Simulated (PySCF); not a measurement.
Circular dichroism and optical rotation of `N[C@]12CC[C@H]1C2`, C$_{5}$H$_{9}$N

Method: PySCF, TDDFT CAM-B3LYP/aug-cc-pVDZ circular dichroism and optical rotation, one conformer, gas phase. Geometry: GFN2-xTB.

Input:
```
{"job": {"kind": "ecd", "xc": "CAM-B3LYP", "basis": "aug-cc-pVDZ", "nstates": 12}, "charge": 0, "multiplicity": 1}
N      1.151218     1.068802     1.253400
C      0.461736     0.301014     0.278815
C     -0.600105     0.801807    -0.713953
C     -1.367513    -0.523024    -0.520002
C     -0.299209    -0.992238     0.459462
C      1.032733    -0.985808    -0.232609
H      0.511896     1.645964     1.789293
H      1.849426     1.668253     0.826026
H     -0.238347     1.006152    -1.722062
H     -1.151065     1.668548    -0.351184
H     -2.344948    -0.385752    -0.062490
H     -1.475192    -1.138432    -1.413348
H     -0.483814    -1.574087     1.346293
H      1.859989    -1.381156     0.336277
H      1.088782    -1.172053    -1.295830
```
Coordinates are in Å.

Command: `OMP_NUM_THREADS=1 python excited_run.py task.json out`

Show the output.

H and L stand for HOMO and LUMO.
```
coarse grid: 12072 points
cycle   1  E = -250.4621269425  dE =  1.223e+00  |g| = 3.662e-01  |ddm| = 1.374e+01
cycle   2  E = -250.4750970653  dE = -1.297e-02  |g| = 3.245e-01  |ddm| = 2.323e+00
cycle   3  E = -250.4987226729  dE = -2.363e-02  |g| = 3.436e-02  |ddm| = 8.919e-01
cycle   4  E = -250.4989650646  dE = -2.424e-04  |g| = 1.706e-02  |ddm| = 1.594e-01
cycle   5  E = -250.4990294222  dE = -6.436e-05  |g| = 4.411e-03  |ddm| = 6.804e-02
cycle   6  E = -250.4990341314  dE = -4.709e-06  |g| = 7.520e-04  |ddm| = 1.306e-02
final grid: 115384 points
cycle   7  E = -250.5194719214  dE = -2.749e-05  |g| = 4.218e-03  |ddm| = 2.563e-01
cycle   8  E = -250.5194721863  dE = -2.648e-07  |g| = 4.259e-03  |ddm| = 4.305e-02
cycle   9  E = -250.5194766572  dE = -4.471e-06  |g| = 2.090e-04  |ddm| = 1.456e-02
cycle  10  E = -250.5194766659  dE = -8.652e-09  |g| = 1.511e-04  |ddm| = 1.302e-03
cycle  11  E = -250.5194766714  dE = -5.496e-09  |g| = 2.167e-05  |ddm| = 4.854e-04
cycle  12  E = -250.5194766715  dE = -1.627e-10  |g| = 6.429e-06  |ddm| = 1.069e-04
converged SCF energy = -250.5194766715

Singlet excitations and rotatory strengths (1e-40 esu^2 cm^2)
state   eV       nm     f(len)   f(vel)    R(len)    R(vel)   main configurations
  1   5.7272   216.5  0.03343  0.03546   -11.664   -11.753   H->L 0.76, H->L+1 0.09
  2   6.4647   191.8  0.00114  0.00104    -1.518    -1.475   H->L+1 0.50, H->L+2 0.19
  3   6.6123   187.5  0.02963  0.02926    11.365    11.081   H->L+2 0.41, H-1->L 0.39
  4   6.7006   185.0  0.00485  0.00472   -15.292   -14.971   H-1->L 0.43, H->L+1 0.22, H->L+2 0.20
  5   6.8732   180.4  0.00041  0.00042    -0.264    -0.121   H->L+3 0.86
  6   7.0655   175.5  0.00328  0.00312     1.155     1.126   H-1->L+1 0.58, H-1->L+2 0.10, H->L+5 0.09
  7   7.1404   173.6  0.02518  0.02476     9.604     9.545   H-1->L+2 0.33, H->L+4 0.28, H->L+5 0.12
  8   7.2408   171.2  0.00681  0.00620    -4.901    -4.631   H->L+5 0.42, H-1->L+2 0.29
  9   7.3005   169.8  0.01218  0.01210    -4.212    -4.175   H->L+4 0.47, H-1->L+2 0.16, H-1->L+1 0.14
 10   7.4191   167.1  0.02102  0.01994    -1.573    -1.403   H-1->L+3 0.70, H->L+6 0.14
 11   7.4892   165.6  0.00540  0.00553     8.671     8.815   H->L+6 0.64, H-1->L+3 0.14, H->L+7 0.08
 12   7.5984   163.2  0.02821  0.02652    14.859    14.343   H->L+7 0.52, H->L+9 0.12, H->L+6 0.10

Specific rotation (deg / (dm g/mL))
    nm     length   length(OI)   velocity    alpha(len)  alpha(vel)
  633.0     -56.31     -56.21     -54.63       66.602     65.533
  589.3     -67.32     -67.21     -65.37       66.842     65.770
  546.0     -82.02     -81.89     -79.75       67.143     66.067
  436.0    -155.69    -155.52    -152.08       68.407     67.318
  405.0    -197.39    -197.20    -193.19       68.993     67.898
  365.0    -285.48    -285.30    -280.33       70.032     68.927
  355.0    -317.79    -317.62    -312.37       70.362     69.254
```

The molecule is flexible and this is one conformer; a measurement averages over conformers.

It took 58 s wall time on 1 thread of an Arm Neoverse V1, shared host, peak memory 0.94 GiB.
